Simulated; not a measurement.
Spinel ZnGa₂O₄, treated with PBE (plane waves, PAW).

Numerical settings: plane-wave cutoff 520 eV, 8×8×8 k mesh, Fermi–Dirac smearing 0.01 eV, scalar-relativistic PAW data made under PBE.

Response to compression and expansion:

Shape and atoms are relaxed at each volume.

```tsv
V (Å³/atom)	P (GPa)	direct gap at Γ (eV)	smallest gap on the k mesh (eV)
10.335	7.57	2.795	2.608
10.551	3.57	2.650	2.468
10.766	0.00	2.511	2.332
10.981	-3.20	2.376	2.200
11.197	-6.06	2.245	2.073
```

The fundamental gap (2.33 eV at the equilibrium volume, with added k points) lies elsewhere than Γ–Γ.

Spin–orbit coupling is not included.
